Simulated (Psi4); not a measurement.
# AlH (SMILES [AlH]) at BLYP/def2-TZVPPD

What is the vertical ionisation energy of AlH at BLYP/def2-TZVPPD? 

The calculation is run with Psi4 1.11.

2 further runs of the same task are left out: 2 set aside as unsound or not needed.

## (1) The system as given

AlH: 2 atoms, total charge 0, spin state singlet. As SMILES, `[AlH]`. Geometry: relaxed at PBE0-D4/def2-TZVP.

Bond lengths: Al1–H2 1.665 Å.

## (2) The energy at BLYP/def2-TZVPPD

File alh.xyz:

```xyz
2
AlH
Al     0.000000     0.000000    -0.025640
H      0.000000     0.000000     1.639110
```

File alh.py:

```python
import psi4

psi4.set_memory('1600 MB')
psi4.set_num_threads(1)
psi4.core.set_output_file('psi4.out', False)

with open('alh.xyz') as f:
    atoms = ''.join(f.readlines()[2:])
m = psi4.geometry('0 1\n' + atoms + 'symmetry c1')

psi4.set_options({
    'basis': 'def2-TZVPPD',
    'puream': True,
    'e_convergence': 1e-09,
    'd_convergence': 1e-08,
    'scf_type': 'pk',
    'dft_radial_points': 99,
    'dft_spherical_points': 590,
})

e_tot, wfn = psi4.energy('BLYP', molecule=m, return_wfn=True)
psi4.oeprop(wfn, 'MULLIKEN_CHARGES', 'DIPOLE', 'QUADRUPOLE')
print(f'total energy {e_tot:.8f} hartree = {e_tot * 27.211386:.5f} eV')
```

Started as:

```console
python alh.py
```

psi4.out, shortened:

```text
[...]
  Running in c1 symmetry.
[...]
  Nuclear repulsion =    4.132334427817990
[...]
  Multiplicity = 1
[...]
  Nalpha       = 7
  Nbeta        = 7
[...]
    Number of basis functions: 65
[...]
   @RKS iter   1:  -242.94259695931333   -2.86281e-01   4.53700e-03 DIIS/ADIIS
[...]
   @RKS iter   9:  -242.98759243908765   -2.84217e-13   2.67386e-09 DIIS
[...]
    Orbital Energies [Eh]
    ---------------------
    Doubly Occupied:
       1A    -55.436835     2A     -3.937453     3A     -2.549944
       4A     -2.549944     5A     -2.540989     6A     -0.320387
       7A     -0.176327
[...]
  @RKS Final Energy:  -242.98759243908765
   => Energetics <=
    Nuclear Repulsion Energy =              4.1323344278179901
    One-Electron Energy =                -345.6731283092280478
    Two-Electron Energy =                 117.5027572235931785
    DFT Exchange-Correlation Energy =     -18.9495557812707283
    Empirical Dispersion Energy =           0.0000000000000000
    VV10 Nonlocal Energy =                  0.0000000000000000
    Total Energy =                       -242.9875924390876492
[...]
 Multipole Moments:
 ------------------------------------------------------------------------------------
     Multipole            Electronic (a.u.)      Nuclear  (a.u.)        Total (a.u.)
 ------------------------------------------------------------------------------------
 L = 1.  Multiply by 2.5417464519 to convert [e a0] to [Debye]
 Dipole X            :         -0.0000000            0.0000000           -0.0000000
 Dipole Y            :          0.0000000            0.0000000            0.0000000
 Dipole Z            :         -1.6750596            1.5600499           -0.1150097
 Magnitude           :                                                    0.1150097
 L = 2.  Multiply by 1.3450342976 to convert [e a0^2] to [Debye ang]
 Quadrupole XX       :         -9.2533245            0.0000000           -9.2533245
 Quadrupole XY       :          0.0000000            0.0000000            0.0000000
[...]
  Mulliken Charges: (a.u.)
   Center  Symbol    Alpha    Beta     Spin     Total
       1    AL     6.41975  6.41975  0.00000  0.16050
       2     H     0.58025  0.58025  0.00000 -0.16050
   Total alpha =  7.00000, Total beta =  7.00000, Total charge =  0.00000
```

On the terminal:

```text
total energy -242.98759244 hartree = -6612.02917 eV
```

It took 2.6 s on 1 thread of Intel Xeon 6975P-C (Granite Rapids), shared host; peak memory 0.45 GiB.

## (3) The doublet cation: energy and gradient at UBLYP/def2-TZVPPD

File input.dat:

```
memory 1600 mb

molecule geom {
  1 2
  Al     0.000000     0.000000    -0.025640
  H      0.000000     0.000000     1.639110
  units angstrom
  symmetry c1
}

set basis def2-TZVPPD
set reference uks
set puream true
set e_convergence 1e-09
set d_convergence 1e-08
set scf_type pk
set dft_radial_points 99
set dft_spherical_points 590
set maxiter 100

E, wfn = gradient("blyp", return_wfn=True)
oeprop(wfn, "WIBERG_LOWDIN_INDICES", "MULLIKEN_CHARGES", "DIPOLE", title="BLYP")
```

Started as:

```console
psi4 -i input.dat -o output.dat -n 1
```

output.dat, shortened:

```text
[...]
  Running in c1 symmetry.
[...]
  Nuclear repulsion =    4.132334427817990
[...]
  Multiplicity = 2
[...]
  Nalpha       = 7
  Nbeta        = 6
[...]
    Number of basis functions: 65
[...]
   @UKS iter   1:  -242.66111635904957   -4.80046e-03   3.55139e-03 ADIIS/DIIS
[...]
   @UKS iter  10:  -242.69044370525643   -5.59908e-12   2.83753e-09 DIIS
[...]
   @S^2 Observed:                7.563959467E-01
[...]
  @UKS Final Energy:  -242.69044370525643
   => Energetics <=
    Nuclear Repulsion Energy =              4.1323344278179901
    One-Electron Energy =                -341.3085815248236941
    Two-Electron Energy =                 113.2034109668024229
    DFT Exchange-Correlation Energy =     -18.7176075750531332
    Empirical Dispersion Energy =           0.0000000000000000
    VV10 Nonlocal Energy =                  0.0000000000000000
    Total Energy =                       -242.6904437052564276
[...]
  -Total Gradient:
     Atom            X                  Y                   Z
    ------   -----------------  -----------------  -----------------
       1       -0.000000000000    -0.000000000000    -0.003994088688
       2       -0.000000000000     0.000000000000     0.003994110897
[...]
 Multipole Moments:
 ------------------------------------------------------------------------------------
     Multipole            Electronic (a.u.)      Nuclear  (a.u.)        Total (a.u.)
 ------------------------------------------------------------------------------------
 L = 1.  Multiply by 2.5417464519 to convert [e a0] to [Debye]
 Dipole X            :         -0.0000000            0.0000000           -0.0000000
 Dipole Y            :          0.0000000            0.0000000            0.0000000
 Dipole Z            :         -1.6648096            1.5600499           -0.1047597
 Magnitude           :                                                    0.1047597
[...]
  Mulliken Charges: (a.u.)
   Center  Symbol    Alpha    Beta     Spin     Total
       1    AL     6.33861  5.71372  0.62489  0.94768
       2     H     0.66139  0.28628  0.37511  0.05232
   Total alpha =  7.00000, Total beta =  6.00000, Total charge =  1.00000
  Wiberg Bond Indices using Orthogonal Lowdin Orbitals:
  Total Bond Index:
  Irrep: 1 Size: 2 x 2
                 1                   2
[...]
```

Run time: 4.8 s. Hardware: 1 thread of Intel Xeon 6975P-C (Granite Rapids), shared host; peak memory 0.45 GiB.

## (4) Summary of results

At BLYP/def2-TZVPPD:

| quantity | value |
| --- | --- |
| singlet AlH: total energy | -242.98759 Eh |
| singlet AlH: dipole moment | 0.29 D |
| singlet AlH: HOMO energy | -4.80 eV |
| singlet AlH: LUMO energy | -2.41 eV |
| singlet AlH: HOMO–LUMO gap | 2.39 eV |
| doublet cation: total energy | -242.69044 Eh |
| doublet cation: HOMO energy (highest over α and β) | -12.91 eV |
| doublet cation: LUMO energy (lowest over α and β) | -11.40 eV |
| doublet cation: ⟨S²⟩ | 0.756 |
| doublet cation: largest force on an atom | 0.205 eV/Å |
| vertical ionisation energy (to the doublet cation) | 8.086 eV |

Removing an electron at fixed nuclei costs 8.09 eV (186 kcal/mol). The negative HOMO energy of the first species, 4.80 eV, lies 3.29 eV below that difference.
